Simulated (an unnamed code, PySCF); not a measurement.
Species: C6H5, charge 0, multiplicity 2. SMILES: c1cc[c]cc1
Coordinates optimised at B3LYP-D3(BJ)/def2-TZVP (unnamed code):
```
C
H 1 1.0822
C 1 1.3912 2 119.67
H 3 1.0832 1 120.21 2 0.00
C 1 1.3912 2 119.67 3 -180.00
H 5 1.0832 1 120.21 2 0.00
C 3 1.3989 4 119.63 1 180.00
C 7 1.3703 3 116.52 4 -180.00
C 8 1.3703 7 125.98 3 0.00
H 9 1.0825 8 122.50 7 -180.00
H 7 1.0825 8 122.50 9 -180.00
```
Charge 0, spin multiplicity 2.

Wanted: enthalpy of formation at 298 K, in kcal/mol. Terms: open shells spin-unrestricted; six Cartesian d functions in 6-31G* and its kin unless marked 5d; spin-orbit terms left out; no dispersion term unless named; non-relativistic. First-principles rows: single points at B3LYP-D3(BJ) geometries (unnamed code), with unscaled harmonic terms from B3LYP/6-31G* at its own minima, enthalpies of formation by atomisation with measured atoms.

| species | coefficient | E at M06-2X/6-31G* (5d) (PySCF), Eh | E at B3LYP/def2-TZVPD (unnamed code), Eh | H(298 K) - E, kcal/mol |
|---|---|---|---|---|
| [c]1ccccc1 | +1 | -231.44836 | -231.64942 | 58.30 |
| C atom | -6 | -37.82757 | -37.85953 | - |
| H atom | -5 | -0.49667 | -0.50215 | - |

The atoms take no thermal term, since their enthalpies of formation at 0 K are used: the result is the sum of coefficient times E, plus the molecule's thermal term, plus number times (enthalpy of formation minus H(298) - H(0)) over the atoms. Measured values of the atoms (G2/97 table in ASE), kcal/mol:

```
atom  number  enthalpy of formation of the gas at 0 K  H(298) - H(0) of the element's standard state
----  ------  ---------------------------------------  ---------------------------------------------
C          6                                   169.98                                           0.25
H          5                                    51.63                                           1.01
```

 1 Eh = 627.5095 kcal/mol.

Q: Work the quantity out at each level.

A: 
- M06-2X/6-31G* (5d): the sum of coefficient times E is -1.99959 Eh, or -1254.76 kcal/mol; the thermal terms add 58.30; the atoms' measured terms add 1271.48. Result: 75.0 kcal/mol.
- B3LYP/def2-TZVPD: the sum of coefficient times E is -1.98149 Eh, or -1243.40 kcal/mol; the thermal terms add 58.30; the atoms' measured terms add 1271.48. Result: 86.4 kcal/mol.
